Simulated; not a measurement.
Two isomers of C6H7N: A = `N#CC1C=CCC1`, B = `Cc1cccnc1`.

Program: an electronic-structure code. Geometries: PBE0-D4/def2-TZVP. ΔE: electronic, gas phase. CCSD(T)/CBS adds triple-zeta CCSD(T) − MP2 to the extrapolated MP2 energy (def2 sets, frozen cores). DFT in def2-TZVPP. B3LYP here is the variant with VWN-RPA as its local correlation; programs differ in this.

(1) Which is lower in electronic energy at CCSD(T)/CBS, and by how much? (Estimate.)

(2) Give E(B) − E(A) in kcal/mol with BLYP-D4, B3LYP, CCSD(T)/def2-SVP, B2PLYP, CCSD(T)/def2-TZVPP, PBE-D4, B3LYP-D4. (An estimate is asked.)

(3) Does the order hold for the free energy at 298.15 K (harmonic terms from PBE0-D4)? (Best estimate.)

Largest T1 diagnostic: 0.012.

## Answers

(1) Computed: B, by 16.0 kcal/mol.

(2) The calculation gave: BLYP-D4 -23.7, B3LYP -22.6, CCSD(T)/def2-SVP -15.0, B2PLYP -19.7, CCSD(T)/def2-TZVPP -14.6, PBE-D4 -24.0, B3LYP-D4 -23.2. None reverses the order clearly.

(3) The calculation gave: Yes: G(B) − G(A) = -15.8 kcal/mol. Modes under 60 cm⁻¹, often nearly free rotors, make the harmonic entropy too high.

From PBE to PBE0 (25 % exact exchange), in def2-TZVPP and without D4, E(B) − E(A) moves by +1.0 kcal/mol. At CCSD(T), def2-SVP lies +1.0 kcal/mol from the extrapolated value and def2-TZVPP +1.4 kcal/mol.

Wall-clock times of runs on species here (14 atoms): PBE0-D4/def2-TZVPP single point (2 runs), 4.1 to 16 s each; PBE0-D4/def2-TZVP vibrational analysis (2 runs), 1.7 to 2.9 min each. They ran on one NVIDIA H100 GPU, with 2 threads of AMD EPYC 7R13. The hosts and some GPUs were shared, so the times are rough. The program was a development build.
